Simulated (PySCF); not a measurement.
**The first ionisation energy along the noble gases**

All values are computed (PySCF 2.14, energy differences of UHF-based or UKS calculations, no spin-orbit coupling). Values in eV. The last column holds reference values (NIST; (s) semi-empirical, (t) theoretical, else measured). Unmarked ones compare directly (S terms, centres of terms, or small fine structure); those marked * lie between the lowest fine-structure levels and include a spin-orbit shift.

```tsv
element	configurations	UHF	MP2 (valence)	SCS-MP2 (valence)	CCSD (valence)	CCSD(T) (valence)	reference
He (def2-SVP, non-relativistic)	1s2 → 1s1	23.444	24.125	24.262	24.308	24.308	24.587
Ne (def2-SVP, non-relativistic)	[Ne] → [He] 2s2 2p5	19.813	21.269	21.142	21.082	21.081	21.597
Ar (def2-SVP, non-relativistic)	[Ar] → [Ne] 3s2 3p5	14.613	15.346	15.258	15.206	15.201	15.819
Kr (def2-SVP, non-relativistic)	[Kr] → [Ar] 3d10 4s2 4p5	13.185	13.863	13.786	13.744	13.747	14.222
Xe (def2-SVP with the def2 core potential (28 electrons), ECP)	[Xe] → [Kr] 4d10 5s2 5p5	11.466	12.259	12.187	12.163	12.199	12.565
Rn (def2-SVP with the def2 core potential (60 electrons), ECP)	[Rn] → [Xe] 4f14 5d10 6s2 6p5	10.763	11.495	11.438	11.430	11.464	10.748 *
```

```csv
method,elements,mean error (eV),mean absolute error (eV),largest error (eV)
UHF,5,-1.254,1.254,-1.784
MP2 (valence),5,-0.385,0.385,-0.473
SCS-MP2 (valence),5,-0.431,0.431,-0.561
CCSD (valence),5,-0.458,0.458,-0.613
CCSD(T) (valence),5,-0.451,0.451,-0.618
```

Errors include the incompleteness of the basis and the frozen core.

"Valence" correlates the outer s and p shells and, in groups 3 to 12 and the f block, the outer d or f shell, open or full, or the next shell where the ion has no valence electron left; the wider scheme adds the next inner shell.
